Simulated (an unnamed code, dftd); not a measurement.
Species: CH$_{2}$O, charge 0, singlet. CH2O (formaldehyde, SMILES O=C).
B3LYP-D3(BJ)/def2-TZVP minimum from the unnamed code:
```
C
O 1 1.1989
H 1 1.1075 2 122.05
H 1 1.1075 3 115.91 2 180.00
```

Property: enthalpy of formation at 298 K (by atomisation, with harmonic B3LYP-D3(BJ) thermal terms and the atoms' measured values of the G2/97 table; no spin-orbit terms), in kcal/mol. Radicals and triplets start from unrestricted determinants; spin-orbit coupling is neglected. Cores are frozen in correlated methods. Rows without X2C or -DK are non-relativistic. CBS(X,Y): correlation extrapolated as X^-3, Hartree-Fock from the larger set (Q,5: extrapolated as (X+1)exp(-9√X)). A bracket is a step between two methods taken in the basis named. The functionals are non-relativistic, so their misses hold any scalar relativity. 'core' is core correlation in cc-pwCVTZ, 'X2C' scalar relativity in cc-pVTZ-DK, both at CCSD(T). Where a partner has so few electrons that a lower coupled-cluster level is exact, that level stands in.

Measured: -26.1 kcal/mol, -109.2 kJ/mol (Active Thermochemical Tables 1.112 (ions: stationary electron), as tabulated in the package chemicals); atomic spin-orbit terms, which the calculations lack, would raise the computed values.

| level | program | enthalpy of formation at 298 K (kcal/mol) | error against that value |
|---|---|---|---|
| PBE0-D4/def2-TZVPD | unnamed code + dftd4 | -24.5 | 1.6 |
| r2SCANh-D4/def2-TZVPD | unnamed code + dftd4 | -20.7 | 5.4 |
| MP2/cc-pVQZ | unnamed code | -31.3 | -5.2 |
| CCSD(T)/CBS(cc-pVQZ,cc-pV5Z) + core + X2C | unnamed code | -26.2 | -0.1 |
| CCSDT(Q)/cc-pVDZ | unnamed code | 2.6 | 28.7 |
| CCSDTQ/cc-pVDZ | unnamed code | 2.7 | 28.8 |
| CCSD(T)/CBS(cc-pVQZ,cc-pV5Z) + [CCSDT(Q) - CCSD(T)]/cc-pVTZ + [CCSDTQ - CCSDT(Q)]/cc-pVDZ + core + X2C | unnamed code | -26.3 | -0.2 |
| CCSD(T)/CBS(cc-pVQZ,cc-pV5Z) + [CCSDT(Q) - CCSD(T)]/cc-pVQZ + [CCSDTQ - CCSDT(Q)]/cc-pVDZ + core + X2C | unnamed code | -26.3 | -0.2 |
